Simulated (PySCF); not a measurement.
C4H3S (SMILES [c-]1ccsc1), charge -1, singlet, geometry from GFN2-xTB.

The PySCF input:
```python
from pyscf import gto, scf

mol = gto.M(
    atom='''
S    -0.00537468   -0.04815724    1.21841919
C     0.01986202    1.30772605   -0.16320033
C    -0.01696070   -1.17565525   -0.08708173
C     0.01720962    0.81295480   -1.37105401
C    -0.00405720   -0.62093181   -1.32562868
H     0.03299419    2.30566269    0.24093354
H    -0.03341327   -2.22952851    0.16092592
H    -0.00990838   -1.25018105   -2.21477794
''',
    basis='3-21g',
    charge=-1,
    verbose=3,
)

mf = scf.RHF(mol)
mf.kernel()
```

Estimate the number of basis functions that PySCF with HF/3-21G returns for this input.

55

Estimate the HOMO energy that HF/3-21G returns for this input.

-2.04 eV

Predict the total energy from HF/3-21G.

-547.805417 Ha
